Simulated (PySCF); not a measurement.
A molecule has these computed properties:

dipole moment (r2SCAN/def2-TZVPD, PySCF; gas phase, geometry ωB97X-D3(BJ)/def2-TZVP): 2.40 D
mean static polarisability (PBE/def2-TZVPD, PySCF; gas phase, geometry r2SCAN-D4/def2-TZVP): 32.8 bohr³
mean static polarisability (r2SCAN/def2-TZVPD, PySCF; gas phase, geometry ωB97X-D3(BJ)/def2-TZVP): 31.1 bohr³
mean static polarisability (r2SCAN/def2-TZVPD, PySCF; gas phase, geometry r2SCAN-D4/def2-TZVP): 31.0 bohr³
dipole moment (r2SCAN/def2-TZVPD, PySCF; gas phase, geometry r2SCAN-D4/def2-TZVP): 2.44 D
dipole moment (PBE/def2-TZVPD, PySCF; gas phase, geometry r2SCAN-D4/def2-TZVP): 2.34 D

To which candidate do these values belong?
A. H2Ga (SMILES [GaH2], multiplicity 2)
B. GaI2 (SMILES [I][Ga][I], multiplicity 2)
C. CH2F2 (SMILES FCF)
D. F2Ga (SMILES [F][Ga][F], multiplicity 2)

D, F2Ga (SMILES [F][Ga][F], multiplicity 2). The others differ: H2Ga (SMILES [GaH2], multiplicity 2) has dipole moment 0.23 D (PBE/def2-TZVPD, PySCF; gas phase, geometry B3LYP-D3(BJ)/def2-TZVPD) and mean static polarisability 41.8 bohr³ (PBE/def2-TZVPD, PySCF; gas phase, geometry B3LYP-D3(BJ)/def2-TZVPD); CH2F2 (SMILES FCF) has mean static polarisability 19.0 bohr³ (PBE/def2-TZVPD, PySCF; gas phase, geometry ωB97X-D3(BJ)/def2-TZVP) and dipole moment 1.81 D (PBE/def2-TZVPD, PySCF; gas phase, geometry ωB97X-D3(BJ)/def2-TZVP); GaI2 (SMILES [I][Ga][I], multiplicity 2) has mean static polarisability 118 bohr³ (PBE/def2-TZVPD, PySCF; gas phase, geometry PBE0-D3(BJ)/def2-SVP) and dipole moment 1.01 D (PBE/def2-TZVPD, PySCF; gas phase, geometry PBE0-D3(BJ)/def2-SVP).
